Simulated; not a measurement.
Ideal-gas functions of `C1N[SiH2]1` at 800 K and 1 bar, from a frequency run at PBE0-D4/def2-TZVP.

Molar mass 59.14 g/mol, point group C1 (symmetry number 1), electronic degeneracy 1, moments of inertia 23.979, 50.348, 63.805 u Å². Harmonic wavenumbers (cm⁻¹, unscaled): 464, 544, 632, 661, 734, 780, 815, 942, 998, 1050, 1096, 1232, 1464, 2245, 2268, 3093, 3172, 3611.

Use S(trans) = R[1.5 ln M + 2.5 ln T − 1.1517]; rotational temperatures θ = 24.2544 K / I; S(rot) = R[ln(√π/σ · √(T³/θAθBθC)) + 1.5]; for each mode x = 1.438777 ν̃/T, S = R[x/(eˣ − 1) − ln(1 − e⁻ˣ)] and H = RT x/(eˣ − 1); 1 cm⁻¹ = 0.0119627 kJ/mol; R = 8.31446 J/(mol·K).

Task: By hand: the entropy, in J/(mol·K).

Result: Translation 180.3. Rotation: θ = 1.0115, 0.4817, 0.3801 K, giving 107.6. Vibration, mode by mode: 10.06, 8.82, 7.68, 7.35, 6.58, 6.15, 5.84, 4.86, 4.48, 4.16, 3.90, 3.22, 2.32, 0.75, 0.73, 0.21, 0.19, 0.09, in all 77.4. Electronic 0.0. Sum 365.3 J/(mol·K).

Task: By hand: H − E and G − E in kJ/mol, counted from the electronic energy.

Result: Zero-point energy ½ × 25801 × 0.0119627 = 154.3; thermal vibration 38.1; translation, rotation and pV give 4 RT = 26.6. H − E = 219.0 kJ/mol, and G − E = 219.0 − 800 × 365.3/1000 = -73.2 kJ/mol.

Vibration gives 21 % of the entropy. The sum counts one conformer and one mirror image; others add a mixing term.

Wall times of runs on this molecule (8 atoms): PBE0-D4/def2-TZVP relaxation, 21 s; PBE0-D4/def2-TZVP vibrational analysis, 72 s. They ran on 2 threads of Arm Neoverse V1. The hosts were shared, and the program was a development build.
